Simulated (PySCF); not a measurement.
Gas-phase reaction: t-C2H2Cl2 + 2 vinylsilane = (CH3)2SiCl2 + SiH2 + C4H6 (butadiene)

Computed with PySCF and rigid-rotor harmonic-oscillator thermochemistry at 1 bar. † marks an energy on the PBE0/def2-TZVP geometry and frequencies; other levels use their own. 6-31G* has spherical d functions here. All species are closed-shell singlets.

M06-2X/def2-TZVP† gives ΔH°(298 K) = -278 kJ.

### Question
What do ωB97X-V/def2-TZVP†, HF/6-31G*, ωB97M-V/def2-TZVP† give?

### Answer
ωB97X-V/def2-TZVP†: -262 kJ; HF/6-31G*: -270 kJ; ωB97M-V/def2-TZVP†: -279 kJ. For scale, ΔH°(298 K) is -278 kJ at this level, -279 kJ at ωB97M-V/def2-TZVP†, and runs from -279 to -136 kJ over the 19 levels computed.
